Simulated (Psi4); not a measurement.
# UB3LYP/6-31G(d) (Cartesian functions) run of C2H3FO (SMILES CO[C]F)

Aim: the vertical ionisation energy of C2H3FO at UB3LYP/6-31G* (Cartesian functions), from 2 runs. 

Program for the calculation: Psi4 1.11.

**1. The molecule**

The species is C2H3FO (7 atoms), meant as a triplet with charge 0. As SMILES, `CO[C]F`. The coordinates come from a GFN2-xTB relaxation. This is one conformer, not always the lowest.

Bond lengths: C1–O2 1.448 Å, O2–C3 1.308 Å, C3–F4 1.353 Å, C1–H5 1.091 Å, C1–H6 1.087 Å, C1–H7 1.092 Å. Angles: C1–O2–C3 119.3°, O2–C3–F4 121.9°, O2–C1–H5 110.2°, O2–C1–H6 105.6°, O2–C1–H7 110.1°, H5–C1–H6 110.8°, H5–C1–H7 109.9°, H6–C1–H7 110.1°.

**2. The energy at UB3LYP/6-31G(d) (Cartesian functions)**

c2h3fo.inp

```
memory 1.6 GB

molecule {
  0 3
  C      0.341450     0.713210     0.251280
  O     -0.683500     0.051270    -0.529040
  C     -0.503330    -1.189390    -0.901810
  F     -0.894920    -2.231840    -0.132730
  H      0.561860     0.136950     1.150870
  H     -0.069260     1.686810     0.506780
  H      1.247700     0.832980    -0.345340
  units angstrom
  symmetry c1
}

set basis 6-31G*
set reference uks
set puream false
set e_convergence 1e-09
set d_convergence 1e-08
set scf_type pk
set dft_radial_points 99
set dft_spherical_points 590
set maxiter 200

e = energy('b3lyp')
```

Launch:

```
psi4 c2h3fo.inp c2h3fo.out -n 1
```

c2h3fo.out:

```text
Psi4 1.11 release

   => Loading Basis Set <=

    Name: 6-31G*
    Role: ORBITAL
    Keyword: BASIS

         ---------------------------------------------------------
                                   SCF
                              UKS Reference
                        1 Threads,   1525 MiB Core
         ---------------------------------------------------------

  ==> Geometry <==

    Molecular point group: c1
    Full point group: C1

    Geometry (in Angstrom), charge = 0, multiplicity = 3:

       Center              X                  Y                   Z               Mass
    ------------   -----------------  -----------------  -----------------  -----------------
         C            0.794927451698     1.432659776339     0.532935790363    12.000000000000
         O           -0.230022548302     0.770719776339    -0.247384209637    15.994914619570
         C           -0.049852548302    -0.469940223661    -0.620154209637    12.000000000000
         F           -0.441442548302    -1.512390223661     0.148925790363    18.998403162730
         H            1.015337451698     0.856399776339     1.432525790363     1.007825032230
         H            0.384217451698     2.406259776339     0.788435790363     1.007825032230
         H            1.701177451698     1.552429776339    -0.063684209637     1.007825032230

  Running in c1 symmetry.

  Rotational constants: A =      0.96034  B =      0.16120  C =      0.14902 [cm^-1]
  Rotational constants: A =  28790.39882  B =   4832.62500  C =   4467.37600 [MHz]
  Nuclear repulsion =  114.430360447109976

  Charge       = 0
  Multiplicity = 3
  Electrons    = 32
  Nalpha       = 17
  Nbeta        = 15

  ==> Algorithm <==

  SCF Algorithm Type is PK.
  DIIS enabled.
  MOM disabled.
  Fractional occupation disabled.
  Guess Type is SAD.
  Energy threshold   = 1.00e-09
  Density threshold  = 1.00e-08
  Integral threshold = 1.00e-12

  ==> Primary Basis <==

  Basis Set: 6-31G*
    Blend: 6-31G*
    Number of shells: 30
    Number of basis functions: 66
    Number of Cartesian functions: 66
    Spherical Harmonics?: false
    Max angular momentum: 2

  ==> DFT Potential <==

   => LibXC <=

    Version 7.1.2

   => Composite Functional: B3LYP <=

    B3LYP Hyb-GGA Exchange-Correlation Functional

    Deriv               =              1
    GGA                 =           TRUE
    Meta                =          FALSE

    Exchange Hybrid     =           TRUE
    MP2 Hybrid          =          FALSE

   => Exchange Functionals <=

    0.0800   Slater exchange
    0.7200         Becke 88

   => Exact (HF) Exchange <=

    0.2000               HF

   => Correlation Functionals <=

    0.1900   Vosko, Wilk & Nusair (VWN5_RPA)
    0.8100   Lee, Yang & Parr

   => LibXC Density Thresholds  <==

    XC_HYB_GGA_XC_B3LYP:  1.00E-15

   => Molecular Quadrature <=

    Radial Scheme          =       TREUTLER
    Pruning Scheme         =           NONE
    Nuclear Scheme         =       TREUTLER

    Blocking Scheme        =         OCTREE
    BS radius alpha        =              1
    Pruning alpha          =              1
    Radial Points          =             99
    Spherical Points       =            590
    Total Points           =         386812
    Total Blocks           =           2801
    Max Points             =            256
    Max Functions          =             65
    Weights Tolerance      =       1.00E-15

  ==> Integral Setup <==

  Using in-core PK algorithm.
   Calculation information:
      Number of atoms:                   7
      Number of AO shells:              30
      Number of primitives:             72
      Number of atomic orbitals:        66
      Number of basis functions:        66

      Integral cutoff                 1.00e-12
      Number of threads:                 1

  Performing in-core PK
  Using 4890732 doubles for integral storage.
  We computed 103145 shell quartets total.
  Whereas there are 108345 unique shell quartets.

  ==> DiskJK: Disk-Based J/K Matrices <==

    J tasked:                  Yes
    K tasked:                  Yes
    wK tasked:                  No
    Memory [MiB]:              500
    Schwarz Cutoff:          1E-12

  Cached 100.0% of DFT collocation blocks in 0.629 [GiB].

  Minimum eigenvalue in the overlap matrix is 5.5781071607E-03.
  Reciprocal condition number of the overlap matrix is 8.9804562911E-04.
    Using symmetric orthogonalization.

  ==> Pre-Iterations <==

  SCF Guess: Superposition of Atomic Densities via on-the-fly atomic UHF (no occupation information).

   -------------------------
    Irrep   Nso     Nmo
   -------------------------
     A         66      66
   -------------------------
    Total      66      66
   -------------------------

  ==> Iterations <==

                        Total Energy        Delta E     RMS |[F,P]|

   @UKS iter SAD:  -252.41299948330081   -2.52413e+02   0.00000e+00
   @UKS iter   1:  -252.79194607277947   -3.78947e-01   7.67325e-03 DIIS/ADIIS
   @UKS iter   2:  -252.71390643979601    7.80396e-02   1.01266e-02 DIIS/ADIIS
   @UKS iter   3:  -252.90085395262147   -1.86948e-01   2.32935e-03 DIIS/ADIIS
   @UKS iter   4:  -252.90962472630221   -8.77077e-03   5.33462e-04 DIIS/ADIIS
   @UKS iter   5:  -252.91010172812597   -4.77002e-04   2.44296e-04 DIIS/ADIIS
   @UKS iter   6:  -252.91021297460449   -1.11246e-04   8.51871e-05 DIIS
   @UKS iter   7:  -252.91022498530805   -1.20107e-05   3.17308e-05 DIIS
   @UKS iter   8:  -252.91022717779342   -2.19249e-06   9.93805e-06 DIIS
   @UKS iter   9:  -252.91022749035020   -3.12557e-07   1.92522e-06 DIIS
   @UKS iter  10:  -252.91022750252282   -1.21726e-08   3.53602e-07 DIIS
   @UKS iter  11:  -252.91022750294511   -4.22290e-10   6.78718e-08 DIIS
   @UKS iter  12:  -252.91022750296401   -1.89004e-11   2.20660e-08 DIIS
   @UKS iter  13:  -252.91022750296599   -1.98952e-12   4.47308e-09 DIIS
  Energy and wave function converged.

  ==> Post-Iterations <==

   Electrons on quadrature grid:
      Nalpha   =   17.0000000701 ; deviation = 7.015e-08
      Nbeta    =   15.0000000613 ; deviation = 6.134e-08
      Ntotal   =   32.0000001315 ; deviation = 1.315e-07

   @Spin Contamination Metric:   3.532321919E-03
   @S^2 Expected:                2.000000000E+00
   @S^2 Observed:                2.003532322E+00
   @S   Expected:                1.000000000E+00
   @S   Observed:                1.000000000E+00

    Orbital Energies [Eh]
    ---------------------

    Alpha Occupied:

       1A    -24.718377     2A    -19.213583     3A    -10.306097
       4A    -10.253266     5A     -1.227496     6A     -1.093522
       7A     -0.751412     8A     -0.621967     9A     -0.547161
      10A     -0.502470    11A     -0.498040    12A     -0.446568
      13A     -0.445005    14A     -0.392104    15A     -0.351945
      16A     -0.272087    17A     -0.172663

    Alpha Virtual:

      18A      0.094335    19A      0.116774    20A      0.138872
      21A      0.150602    22A      0.207531    23A      0.299299
      24A      0.487857    25A      0.492497    26A      0.500359
      27A      0.536948    28A      0.546627    29A      0.573011
      30A      0.688045    31A      0.826946    32A      0.836940
      33A      0.910638    34A      0.948250    35A      0.997044
      36A      1.022572    37A      1.110865    38A      1.213007
      39A      1.234499    40A      1.336187    41A      1.371924
      42A      1.422478    43A      1.442065    44A      1.536038
      45A      1.568337    46A      1.732767    47A      1.777393
      48A      1.795592    49A      1.882876    50A      1.923120
      51A      1.973973    52A      2.044021    53A      2.101027
      54A      2.164024    55A      2.235032    56A      2.365350
      57A      2.376808    58A      2.515431    59A      2.682136
      60A      2.807318    61A      2.863856    62A      3.050546
      63A      3.846562    64A      4.110509    65A      4.156448
      66A      4.267660

    Beta Occupied:

       1A    -24.709717     2A    -19.207186     3A    -10.277608
       4A    -10.251266     5A     -1.206419     6A     -1.075797
       7A     -0.737773     8A     -0.591739     9A     -0.527802
      10A     -0.478784    11A     -0.476053    12A     -0.428689
      13A     -0.423098    14A     -0.371378    15A     -0.330336

    Beta Virtual:

      16A     -0.096719    17A      0.004443    18A      0.101499
      19A      0.128952    20A      0.147078    21A      0.154704
      22A      0.241904    23A      0.334668    24A      0.499387
      25A      0.513451    26A      0.525728    27A      0.578038
      28A      0.588027    29A      0.607154    30A      0.708201
      31A      0.833188    32A      0.839698    33A      0.914960
      34A      0.956157    35A      1.009952    36A      1.033378
      37A      1.125270    38A      1.220603    39A      1.260075
      40A      1.364782    41A      1.388002    42A      1.440776
      43A      1.473282    44A      1.566347    45A      1.606845
      46A      1.754169    47A      1.791260    48A      1.809470
      49A      1.893130    50A      1.948299    51A      1.986695
      52A      2.094144    53A      2.122294    54A      2.179875
      55A      2.254193    56A      2.398037    57A      2.410689
      58A      2.549555    59A      2.713671    60A      2.836191
      61A      2.883387    62A      3.071764    63A      3.858218
      64A      4.144033    65A      4.190848    66A      4.280862

    Final Occupation by Irrep:
              A
    DOCC [    15 ]
    SOCC [     2 ]
    NA   [    17 ]
    NB   [    15 ]

  @UKS Final Energy:  -252.91022750296599

   => Energetics <=

    Nuclear Repulsion Energy =            114.4303604471099760
    One-Electron Energy =                -573.7961521512368108
    Two-Electron Energy =                 231.4903833698625135
    DFT Exchange-Correlation Energy =     -25.0348191687016914
    Empirical Dispersion Energy =           0.0000000000000000
    VV10 Nonlocal Energy =                  0.0000000000000000
    Total Energy =                       -252.9102275029659950

  UHF NO Occupations:
  HONO-2 :   15  A 1.9993342
  HONO-1 :   16  A 1.0000000
  HONO-0 :   17  A 1.0000000
  LUNO+0 :   18  A 0.0006658
  LUNO+1 :   19  A 0.0004643
  LUNO+2 :   20  A 0.0003456
  LUNO+3 :   21  A 0.0001304

Computation Completed

Properties will be evaluated at   0.000000,   0.000000,   0.000000 [a0]

Properties computed using the SCF density matrix

 Multipole Moments:

 ------------------------------------------------------------------------------------
     Multipole            Electronic (a.u.)      Nuclear  (a.u.)        Total (a.u.)
 ------------------------------------------------------------------------------------

 L = 1.  Multiply by 2.5417464519 to convert [e a0] to [Debye]
 Dipole X            :         -2.7600541            3.3221734            0.5621193
 Dipole Y            :         -5.2962321            5.9444224            0.6481903
 Dipole Z            :         -1.5174544            1.8807032            0.3632488
 Magnitude           :                                                    0.9317073

 ------------------------------------------------------------------------------------

	total time  =         13 seconds =       0.22 minutes

    Psi4 run time: 0:00:12.87
```

Wall time 14 s (1 thread of AMD EPYC 9R45 (Zen 5), shared host); peak memory 0.91 GiB.

(Part 1 of 2 ends here.)
